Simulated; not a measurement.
Zinc-blende AlAs was calculated with r²SCAN50 (plane waves, PAW).

Numerical settings: plane-wave cutoff 520 eV, 8×8×8 k mesh, Fermi–Dirac smearing 0.01 eV, scalar-relativistic PAW data made under PBE.

The cell is scaled about its equilibrium volume:

| V (Å³/atom) | P (GPa) | direct gap at Γ (eV) | smallest gap on the k mesh (eV) |
|---|---|---|---|
| 21.134 | 5.42 | 5.910 | 4.013 |
| 21.690 | 2.78 | 5.650 | 4.052 |
| 22.246 | 0.46 | 5.398 | 4.087 |
| 22.955 | -2.12 | 5.087 | 4.127 |
| 23.358 | -3.41 | 4.915 | 4.147 |

The fundamental gap (4.09 eV at the equilibrium volume, on the SCF mesh) lies elsewhere than Γ–Γ.

Spin–orbit coupling is not included.
